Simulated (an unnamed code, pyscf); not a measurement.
H₂C=CH–SiH₃ -> :C=CH₂ [singlet] + SiH₄, a 1,1-elimination on the singlet surface: C–Si, C–H broken, H–Si formed. Optimised with ωB97X-D3(BJ)/def2-SVP in PySCF. Wave-function energies: unnamed code, frozen core, RHF or UHF references. In kJ/mol, from the reactant's lowest minimum found.

```csv
level,barrier,reaction energy
M06-2X/def2-TZVP,373.96,+377.55
ωB97X-D3(BJ)/def2-TZVP,381.41,+379.71
CCSD(T)/cc-pV(D+d)Z,366.58,+354.70
CCSDT(Q)/cc-pV(D+d)Z,364.76,+353.87
CCSD(T)/cc-pV(T+d)Z,372.58,+368.83
CCSD(T)/cc-pV(Q+d)Z,373.82,+372.47
```

In cc-pV(D+d)Z, going from CCSD(T) to CCSDT(Q) shifts the barrier by -1.82 and the reaction energy by -0.82 kJ/mol. With HF in the quadruple-zeta basis and the correlation energy extrapolated as X⁻³ from X = 3, 4, CCSD(T) gives 375.14 and +375.32; adding the double-zeta shift gives ΔE‡ = 373.32 and ΔE = +374.49 kJ/mol, without core correlation, relativity or geometry relaxation at these levels. On the reactant side the descent ends in a point that may be a rotor saddle (no frequency run), 6.35 kJ/mol over the lowest minimum found and 375.06 kJ/mol under the saddle at ωB97X-D3(BJ)/def2-TZVP. At M06-2X, and in the extrapolated CCSD(T) values with and without the double-zeta shift, this geometry lies slightly under the product side: in single points on another level's saddle the reverse barrier vanishes, and the forward threshold there is about the reaction energy. The same reactants have a lower exit, to cyclic C₂H₆Si (SMILES C1C[SiH2]1) (barrier +290.79 kJ/mol at ωB97M-D3(BJ)/def2-TZVP, against +369.85 kJ/mol here). :C=CH₂ [singlet] lies 173.29 kJ/mol over its isomer HC≡CH (electronic energy, ωB97M-D3(BJ)/def2-TZVP). One saddle was located; it need not be the lowest between these sides.
